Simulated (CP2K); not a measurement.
**PM6 run of SiNH5 (SMILES [SiH3]N)**

Aim: the vertical singlet–triplet gap of SiNH5 at PM6, from 2 runs. 

The calculation is run with CP2K 2026.2.

3 further runs of the same task are left out: 3 set aside as unsound or not needed.

**1. Starting point**

SiNH5 has 7 atoms, charge 0, and is taken as a singlet. As SMILES, `[SiH3]N`. The shape is that of a PBE0-D4/def2-TZVP optimisation.

Bond lengths: Si1–N2 1.720 Å, Si1–H3 1.486 Å, Si1–H4 1.486 Å, Si1–H5 1.494 Å, N2–H6 1.007 Å, N2–H7 1.007 Å. Angles: Si1–N2–H6 119.6°, Si1–N2–H7 119.6°, N2–Si1–H3 107.9°, N2–Si1–H4 107.9°, N2–Si1–H5 116.0°, H6–N2–H7 110.7°, H3–Si1–H4 110.5°, H3–Si1–H5 107.3°, H4–Si1–H5 107.3°.

**2. A single-point energy at PM6**

The input, molecule.xyz:

```xyz
7

Si    -0.413010    -0.292700    -0.422350
N      0.611760     0.348670     0.801280
H     -0.018320    -1.706330    -0.653330
H     -1.813170    -0.217090     0.068940
H     -0.367930     0.402730    -1.743970
H      0.391580     1.238230     1.219480
H      1.609100     0.226510     0.729930
```

The input, calc.inp:

```
&GLOBAL
 PROJECT_NAME calc
 RUN_TYPE ENERGY
 PRINT_LEVEL MEDIUM
&END GLOBAL
&FORCE_EVAL
 METHOD Quickstep
 &DFT
  &QS
   METHOD PM6
   EPS_DEFAULT 1.0E-10
   &SE
    &COULOMB
     CUTOFF [angstrom] 50
     RC_RANGE [angstrom] 0
    &END COULOMB
    &EXCHANGE
     CUTOFF [angstrom] 50
     RC_RANGE [angstrom] 0
    &END EXCHANGE
   &END SE
  &END QS
  &POISSON
   PERIODIC NONE
   POISSON_SOLVER ANALYTIC
  &END POISSON
  &SCF
   SCF_GUESS ATOMIC
   EPS_SCF 1.0E-07
   MAX_SCF 50
   &OT
    MINIMIZER CG
    PRECONDITIONER FULL_ALL
   &END OT
   &OUTER_SCF
    EPS_SCF 1.0E-07
    MAX_SCF 10
   &END OUTER_SCF
  &END SCF
  &PRINT
   &MOMENTS
    PERIODIC F
    REFERENCE COM
    MAX_MOMENT 1
   &END MOMENTS
   &MO_CUBES
    NLUMO 1
    NHOMO -1
    WRITE_CUBE F
   &END MO_CUBES
   &HIRSHFELD OFF
   &END HIRSHFELD
  &END PRINT
 &END DFT
 &SUBSYS
  &CELL
   ABC 11.4 10.9 11
   PERIODIC NONE
  &END CELL
  &TOPOLOGY
   COORD_FILE_NAME molecule.xyz
   COORD_FILE_FORMAT XYZ
   &CENTER_COORDINATES
   &END CENTER_COORDINATES
  &END TOPOLOGY
 &END SUBSYS
&END FORCE_EVAL
```

Launch:

```console
$ OMP_NUM_THREADS=1 cp2k.psmp -i calc.inp -o calc.out
```

The log of the run:

```text
CP2K| version string:                                       CP2K version 2026.2
[...]
 GLOBAL| Method name                                                        CP2K
[...]
 GLOBAL| Run type                                                         ENERGY
[...]
                             - Atoms:                                          7
[...]
                             - Spherical basis functions:                     18
[...]
 Number of electrons:                                                         14
[...]
     1 OT CG       0.15E+00    0.0     0.33913073        -8.9623892080 -8.96E+00
[...]
     2 OT CG       0.37E+00    0.0     0.00000005       -11.7913255404 -2.48E-12
  *** SCF run converged in     2 steps ***
  Core-core repulsion energy [eV]:                            471.97893963307098
  Core Hamiltonian energy [eV]:                              -500.92271168062837
  Two-electron integral energy [eV]:                         -583.82902682111580
  Electronic energy [eV]:                                    -792.83722509118627
  Total energy [eV]:                                         -320.85828545811523
  Atomic reference energy [eV]:                               320.51166217728581
  Heat of formation [kcal/mol]:                                -7.99332338052632
[...]
 SE_DIPOLE| Moment [Debye]         -1.18625098      -1.33813629      -0.18538316
 SE_DIPOLE| Derivative [a.u.]       0.00000000       0.00000000       0.00000000
 *** WARNING in qs_scf_post_se.F:140 :: Printing of MO cube files not ***
 *** implemented for Semi-Empirical method.                           ***
 ENERGY| Total FORCE_EVAL ( QS ) energy [hartree]            -11.791325540424797
[...]
```

Run time: 1.9 s. Hardware: 1 thread of Intel Xeon at 2.70GHz, shared host; peak memory 0.19 GiB.

**3. The triplet at the same level**

molecule.xyz is that of step 2.

The input, gas.inp:

```
&FORCE_EVAL
 METHOD QS
 &DFT
  MULTIPLICITY 3
  LSD T
  &QS
   METHOD PM6
   EPS_DEFAULT 1.0E-10
   &SE
    &COULOMB
     CUTOFF [angstrom] 50
     RC_RANGE [angstrom] 0
    &END COULOMB
    &EXCHANGE
     CUTOFF [angstrom] 50
     RC_RANGE [angstrom] 0
    &END EXCHANGE
   &END SE
  &END QS
  ! isolated system
  &POISSON
   PERIODIC NONE
   POISSON_SOLVER ANALYTIC
  &END POISSON
  ! self-consistent field
  &SCF
   SCF_GUESS ATOMIC
   EPS_SCF 1.0E-07
   MAX_SCF 50
   &OT
    MINIMIZER CG
    PRECONDITIONER FULL_ALL
   &END OT
   &OUTER_SCF
    EPS_SCF 1.0E-07
    MAX_SCF 10
   &END OUTER_SCF
  &END SCF
  ! extra output
  &PRINT
   &MOMENTS
    PERIODIC F
    REFERENCE COM
    MAX_MOMENT 1
   &END MOMENTS
   &MO_CUBES
    NLUMO 1
    NHOMO -1
    WRITE_CUBE F
   &END MO_CUBES
   &HIRSHFELD OFF
   &END HIRSHFELD
  &END PRINT
 &END DFT
 ! structure
 &SUBSYS
  &CELL
   ABC 11.4 10.9 11
   PERIODIC NONE
  &END CELL
  &TOPOLOGY
   COORD_FILE_NAME molecule.xyz
   COORD_FILE_FORMAT XYZ
   &CENTER_COORDINATES
   &END CENTER_COORDINATES
  &END TOPOLOGY
 &END SUBSYS
&END FORCE_EVAL

&GLOBAL
 PROJECT_NAME gas
 RUN_TYPE ENERGY
 PRINT_LEVEL MEDIUM
&END GLOBAL
```

Launch:

```console
$ OMP_NUM_THREADS=1 cp2k.psmp gas.inp > gas.out
```

The log of the run:

```text
CP2K| version string:                                       CP2K version 2026.2
[...]
 GLOBAL| Method name                                                        CP2K
[...]
 GLOBAL| Run type                                                         ENERGY
[...]
                             - Atoms:                                          7
[...]
                             - Spherical basis functions:                     18
[...]
 Number of electrons:                                                          8
[...]
     1 OT CG       0.15E+00    0.0     0.16218537        -8.9431112741 -8.94E+00
[...]
    12 OT CG       0.12E+01    0.0     0.00000007       -11.6544948243 -5.43E-12
  *** SCF run converged in    12 steps ***
  Core-core repulsion energy [eV]:                            471.97893963307098
  Core Hamiltonian energy [eV]:                              -481.83678736167451
  Two-electron integral energy [eV]:                         -614.55416917662603
  Electronic energy [eV]:                                    -789.11387194998758
  Total energy [eV]:                                         -317.13493231691655
  Atomic reference energy [eV]:                               320.51166217728581
  Heat of formation [kcal/mol]:                                77.86924663001339
[...]
 SE_DIPOLE| Moment [Debye]         -2.90365353      -2.22747072      -2.61959519
 SE_DIPOLE| Derivative [a.u.]       0.00000000       0.00000000       0.00000000
 *** WARNING in qs_scf_post_se.F:140 :: Printing of MO cube files not ***
 *** implemented for Semi-Empirical method.                           ***
 ENERGY| Total FORCE_EVAL ( QS ) energy [hartree]            -11.654494824250044
[...]
```

Wall time 3.3 s (1 thread of Intel Xeon at 2.70GHz, shared host); peak memory 0.19 GiB.

**4. What came out**

At PM6:

| quantity | value |
| --- | --- |
| singlet: total energy | -11.79133 Eh |
| singlet: dipole moment | 1.80 D |
| singlet: heat of formation | -8.0 kcal/mol |
| triplet: total energy | -11.65449 Eh |
| triplet: dipole moment | 4.50 D |
| triplet: heat of formation | 77.9 kcal/mol |
| vertical energy of the triplet above the singlet | 3.723 eV |

At this shape the triplet lies 3.72 eV (86 kcal/mol) above the singlet.
